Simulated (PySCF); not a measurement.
Gas-phase reaction: 4 C₅H₈ (cyclic) → 4 C₄H₆ (cyclic) + C₄H₈ (isobutene)

Method: PySCF energies plus ideal-gas RRHO corrections (1 bar). The comparison is the NASA 1993 polynomial table, which mixes measured and estimated data. † marks an energy on the PBE0/def2-TZVP geometry and frequencies. All species are closed-shell singlets. The table's entry may be an old estimate for C₅H₈ (cyclic), C₄H₆ (cyclic) (not checked at source).

PBE/def2-TZVP† gives ΔH°(298 K) = 454.2 kJ.

### Question
What does BLYP/def2-TZVP† give, and where does the table lie?

### Answer
BLYP/def2-TZVP†: 415.7 kJ. Table: 474.1 kJ.
